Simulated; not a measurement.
Breaking the O1–Cl2 bond in ClHO (SMILES OCl) (multiplicity 1 held, fragments rigid). Energies count from the point at 1.702 Å.
Geometry at that point (charge 0, multiplicity 1):
```xyz
3

O     -1.01728     0.43040     0.00000
Cl     0.57069    -0.18081     0.00000
H     -1.56352    -0.36945     0.00000
```

Signs of static correlation in cc-pV(D+d)Z, from runs.

```csv
R (Å),T1 of restricted CCSD,⟨S²⟩ of UHF,largest double amplitude of restricted CCSD
1.361,0.008,0.000,0.035
1.531,0.008,0.000,0.033
1.702,0.009,0.000,0.080
1.872,0.011,0.285,0.142
2.042,0.014,?,0.204
2.297,0.021,0.878,0.196
2.552,?,0.958,0.430
2.978,0.044,1.011,0.598
3.403,0.053,1.011,0.719
3.914,0.057,1.011,0.801
4.594,0.057,1.011,0.847
5.445,0.056,1.011,0.863
```

Question: Complete the blanks.

Answer: 
- 2.042, ⟨S²⟩ of UHF: 0.659
- 2.552, T1 of restricted CCSD: 0.029

Doubts at one or more of the structures used: a restricted determinant that unrestricted orbitals would lower (R-CCSD(T)/cc-pV(D+d)Z); other coupled-cluster roots lie near (R-CCSD(T)/cc-pV(D+d)Z); T1 above 0.05 (R-CCSD(T)/cc-pV(D+d)Z, U-CCSD(T)/cc-pV(D+d)Z); a spin-contaminated determinant (U-CCSD(T)/cc-pV(D+d)Z); the program's own flag: other amplitudes (U-CCSD(T)/cc-pV(D+d)Z).
